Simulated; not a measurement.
Input (PBE0/def2-SVP):

Input:
```yaml
crystal:
  periodic: [false, false, false]
  atoms:
    - {symbol: O, position_ang: [0.05728725, 0.81312084, -0.03996413]}
    - {symbol: O, position_ang: [0.04221979, -0.70897730, -0.01520246]}
    - {symbol: H, position_ang: [-0.79605634, -0.83314830, 0.44133267]}
basis:
  gaussian:
    orbitals: def2-SVP
hamiltonian:
  xc: {name: PBE0}
total_charge: -1
```

Output:

```
Functional definition: PBE0
integrals: 0.00 GiB planned
314 factors; integrals over basis functions are off by at most 1.4e-3 eV
mean field: 0.07 GiB planned
mean field evaluation 1: about -4097.3014 eV, gradient 2.4e1 eV
mean field evaluation 2: about -4096.1239 eV, gradient 3.6e1 eV
mean field evaluation 4: about -4098.3307 eV, gradient 1.2e0 eV
mean field evaluation 8: about -4098.3305 eV, gradient 3.6e-3 eV
mean field -4098.33046778 eV, -150.6108667426 hartree, gradient 2.8e-5 eV, S^2 0.000000; 0 other end points of the search recorded, 0 dependent functions left out
reference -4098.33047772 eV, -150.6108671080 hartree; 9, 9 occupied and 24, 24 virtual orbitals, 314 factors
Total energy: -4098.33047772 eV, -150.6108671080 hartree
```
